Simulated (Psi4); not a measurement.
# M06-2X/aug-cc-pVDZ run of SiH2Cl2 (SiCl2H2)

What is the energy change on altering one bond length of SiH2Cl2 (SiCl2H2) at M06-2X/aug-cc-pVDZ? 

The calculation is run with Psi4 1.11.

2 further runs of the same task are left out: 2 set aside as unsound or not needed.

### Step 1. The system as given

The species is SiH2Cl2 (5 atoms), meant as a singlet with charge 0. As SMILES, `[H][Si]([H])(Cl)Cl`. The shape is that of a GFN2-xTB optimisation.

Bond lengths: Si1–Cl2 2.009 Å, Si1–Cl3 2.010 Å, Si1–H4 1.455 Å, Si1–H5 1.455 Å. Angles: Cl2–Si1–Cl3 109.6°, Cl2–Si1–H4 108.7°, Cl2–Si1–H5 108.7°, Cl3–Si1–H4 108.7°, Cl3–Si1–H5 108.7°, H4–Si1–H5 112.4°.

### Step 2. Energy and gradient at M06-2X/aug-cc-pVDZ

cl2h2si.xyz reads:

```xyz
5
Cl2H2Si
Si    -0.114410     0.000100    -0.080100
Cl    -0.106910    -0.020950     1.929170
Cl     1.776060     0.014740    -0.761640
H     -0.781060     1.211900    -0.531030
H     -0.773670    -1.205780    -0.556400
```

run_ase.py reads:

```python
import numpy as np
from ase.calculators.psi4 import Psi4
from ase.io import read

mol = read('cl2h2si.xyz')
calc = Psi4(atoms=mol, method='m06-2x', basis='aug-cc-pVDZ', memory='1600MB', num_threads=1, charge=0, multiplicity=1, label='cl2h2si', reference='rks')
calc.psi4.set_options({'puream': True, 'e_convergence': 1e-09, 'd_convergence': 1e-08, 'scf_type': 'pk', 'dft_radial_points': 99, 'dft_spherical_points': 590})
mol.calc = calc

forces = mol.get_forces()
print(f'energy: {mol.get_potential_energy():.6f} eV')
print('forces / eV A^-1')
print(np.round(forces, 5))
```

Launch:

```bash
$ python run_ase.py
```

cl2h2si.dat:

```text
[...]
  Running in c1 symmetry.
[...]
  Nuclear repulsion =  195.016513993426116
[...]
  Multiplicity = 1
[...]
  Nalpha       = 25
  Nbeta        = 25
[...]
    Number of basis functions: 99
[...]
   @RKS iter   1: -1211.10722988858970   -5.56636e-02   2.00013e-03 DIIS/ADIIS
[...]
   @RKS iter   9: -1211.13065463646421   -3.06954e-11   9.92385e-09 DIIS
[...]
    Orbital Energies [Eh]
    ---------------------
    Doubly Occupied:
       1A   -102.671008     2A   -102.671007     3A    -67.111295
       4A     -9.819118     5A     -9.819110     6A     -7.538887
       7A     -7.538881     8A     -7.534481     9A     -7.534475
      10A     -7.534289    11A     -7.534283    12A     -5.635660
      13A     -3.945720    14A     -3.943944    15A     -3.941811
      16A     -0.961266    17A     -0.931872    18A     -0.632130
      19A     -0.484023    20A     -0.483466    21A     -0.483075
      22A     -0.409956    23A     -0.408440    24A     -0.394189
      25A     -0.379830
[...]
  @RKS Final Energy: -1211.13065463646421
   => Energetics <=
    Nuclear Repulsion Energy =            195.0165139934261163
    One-Electron Energy =               -2061.6541887997686899
    Two-Electron Energy =                 692.5361803041580515
    DFT Exchange-Correlation Energy =     -37.0291601342796781
    Empirical Dispersion Energy =           0.0000000000000000
    VV10 Nonlocal Energy =                  0.0000000000000000
    Total Energy =                      -1211.1306546364642145
[...]
 Multipole Moments:
 ------------------------------------------------------------------------------------
     Multipole            Electronic (a.u.)      Nuclear  (a.u.)        Total (a.u.)
 ------------------------------------------------------------------------------------
 L = 1.  Multiply by 2.5417464519 to convert [e a0] to [Debye]
 Dipole X            :          2.6124549           -3.0233348           -0.4108799
 Dipole Y            :         -0.0106818            0.0115616            0.0008798
 Dipole Z            :          1.8274274           -2.1146879           -0.2872605
 Magnitude           :                                                    0.5013399
[...]
  -Total Gradient:
     Atom            X                  Y                   Z
    ------   -----------------  -----------------  -----------------
       1        0.017238419458    -0.000201590049     0.012135213293
       2        0.000245247969     0.000299176373    -0.027198611113
       3       -0.025357017465    -0.000152226644     0.009522352760
       4        0.003998297156    -0.007985489278     0.002682824793
       5        0.003923373935     0.008039230466     0.002891289764
[...]
```

The script printed:

```text
energy: -32956.543769 eV
forces / eV A^-1
[[-0.88644  0.01037 -0.62402]
 [-0.01261 -0.01538  1.39861]
 [ 1.30391  0.00783 -0.48966]
 [-0.2056   0.41063 -0.13796]
 [-0.20175 -0.41339 -0.14868]]
```

Wall time 46 s (1 thread of Intel Xeon 6975P-C (Granite Rapids), shared host); peak memory 0.91 GiB.

### Step 3. The distorted shape

calc.dat reads:

```
memory 1600 mb

molecule {
  0 1
  Si    -0.22045545     0.01212259    -1.29043350
  Cl    -0.20203062    -0.03958976     3.64560295
  Cl     3.35201510     0.03978818    -2.57835744
  H     -1.48024137     2.30209271    -2.14256770
  H     -1.46627629    -2.26666035    -2.19051005
  units bohr
  symmetry c1
}

set reference rks
set puream true
set e_convergence 1e-09
set d_convergence 1e-08
set scf_type pk
set dft_radial_points 99
set dft_spherical_points 590

gradient('m06-2x/aug-cc-pVDZ')
```

Launch:

```bash
$ psi4 -n 1 calc.dat calc.out
```

calc.out:

```text
[...]
  Running in c1 symmetry.
[...]
  Nuclear repulsion =  173.293743342532537
[...]
  Multiplicity = 1
[...]
  Nalpha       = 25
  Nbeta        = 25
[...]
    Number of basis functions: 99
[...]
   @RKS iter   1: -1211.04838655828553   -3.77371e-01   2.39262e-03 ADIIS/DIIS
[...]
   @RKS iter  11: -1211.08427886977324   -6.59384e-12   4.02068e-09 DIIS
[...]
    Orbital Energies [Eh]
    ---------------------
    Doubly Occupied:
       1A   -102.699161     2A   -102.642241     3A    -67.153351
       4A     -9.846550     5A     -9.783141     6A     -7.566435
       7A     -7.561991     8A     -7.561441     9A     -7.503727
      10A     -7.498420    11A     -7.498360    12A     -5.672863
      13A     -3.982610    14A     -3.981014    15A     -3.978845
      16A     -0.971377    17A     -0.863397    18A     -0.651138
      19A     -0.494807    20A     -0.494209    21A     -0.451839
      22A     -0.414235    23A     -0.387172    24A     -0.357670
      25A     -0.357210
[...]
  @RKS Final Energy: -1211.08427886977324
   => Energetics <=
    Nuclear Repulsion Energy =            173.2937433425325366
    One-Electron Energy =               -2018.1077252335824141
    Two-Electron Energy =                 670.6949908135929945
    DFT Exchange-Correlation Energy =     -36.9652877923163601
    Empirical Dispersion Energy =           0.0000000000000000
    VV10 Nonlocal Energy =                  0.0000000000000000
    Total Energy =                      -1211.0842788697732431
[...]
 Multipole Moments:
 ------------------------------------------------------------------------------------
     Multipole            Electronic (a.u.)      Nuclear  (a.u.)        Total (a.u.)
 ------------------------------------------------------------------------------------
 L = 1.  Multiply by 2.5417464519 to convert [e a0] to [Debye]
 Dipole X            :          2.7232819           -3.0254464           -0.3021645
 Dipole Y            :         -0.0041665            0.0174881            0.0133216
 Dipole Z            :          1.2550738           -2.6803764           -1.4253026
 Magnitude           :                                                    1.4570410
[...]
  -Total Gradient:
     Atom            X                  Y                   Z
    ------   -----------------  -----------------  -----------------
       1        0.008601351943     0.000488380714    -0.056776445202
       2        0.000481249929    -0.000676567351     0.065264163288
       3       -0.017398737887    -0.000031553575     0.001146799778
       4        0.004124090355    -0.009240001782    -0.004989619181
       5        0.004041836280     0.009460283347    -0.004752074856
[...]
```

It took 52 s on 1 thread of Intel Xeon 6975P-C (Granite Rapids), shared host; peak memory 0.88 GiB.

### Step 4. Summary of results

At M06-2X/aug-cc-pVDZ:

| quantity | value |
| --- | --- |
| first shape: total energy | -1211.13065 Eh |
| first shape: dipole moment | 1.27 D |
| first shape: HOMO energy | -10.34 eV |
| first shape: LUMO energy | 0.06 eV |
| first shape: HOMO–LUMO gap | 10.40 eV |
| first shape: largest force on an atom | 1.399 eV/Å |
| distorted shape: total energy | -1211.08428 Eh |
| distorted shape: dipole moment | 3.70 D |
| distorted shape: HOMO energy | -9.72 eV |
| distorted shape: LUMO energy | -1.88 eV |
| distorted shape: HOMO–LUMO gap | 7.84 eV |
| distorted shape: largest force on an atom | 3.356 eV/Å |
| energy change with the Si1–Cl2 bond stretched from 2.009 to 2.612 Å | 1.262 eV |

**Reading.** With the Si1–Cl2 bond stretched from 2.009 to 2.612 Å the energy rises by 1.26 eV (122 kJ/mol). The first shape isn't relaxed at this level, so the change isn't measured from a minimum. The largest force (first shape) is 1.40 eV/Å: the shape isn't a stationary point for this species at this level.
